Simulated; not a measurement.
Start from `CN=C(O)O` and change one atom or group to get `CN=C(O)C=N`.

PBE0-D4/def2-TZVP geometries, multiplicity 1. Each molecule was computed in one conformer, which needn't be the lowest.

```csv
property,`CN=C(O)O`
LUMO energy (PBE0/def2-TZVPP) / eV,0.68
size of the dipole moment (B3LYP/def2-TZVPP) / D,1.70
HOMO energy (PBE/def2-TZVPP) / eV,-6.00
HOMO–LUMO gap (PBE0/def2-TZVPP) / eV,8.03
HOMO energy (ωB97M-V/def2-TZVPP) / eV,-9.65
size of the dipole moment (ωB97M-V/def2-TZVPP) / D,1.70
```

**Question.** Give the same properties after the change, and the shifts. (Estimate.)

**Answer.** Computed: 
```tsv
property	`CN=C(O)C=N`	shift
LUMO energy (PBE0/def2-TZVPP) / eV	-1.78	-2.46
size of the dipole moment (B3LYP/def2-TZVPP) / D	1.71	0.01
HOMO energy (PBE/def2-TZVPP) / eV	-5.87	0.13
HOMO–LUMO gap (PBE0/def2-TZVPP) / eV	5.61	-2.42
HOMO energy (ωB97M-V/def2-TZVPP) / eV	-9.76	-0.11
size of the dipole moment (ωB97M-V/def2-TZVPP) / D	1.65	-0.05
```

Dipoles are sizes alone; their direction can turn.

B3LYP here is the variant with VWN-RPA as its local correlation; programs differ in this.

Positive LUMOs are unbound, so they and the gaps depend on the basis.

Wall-clock times of runs on species here (10 to 12 atoms): PBE0-D4/def2-TZVPP single point (2 runs), 1.9 to 3 s each; wB97M-V/def2-TZVPP single point (2 runs), 7.5 to 12 s each; PBE0-D4/def2-TZVP relaxation (2 runs), 16 to 24 s each. They ran on 4 threads of Arm Neoverse V1. The hosts were shared, and the program was a development build.
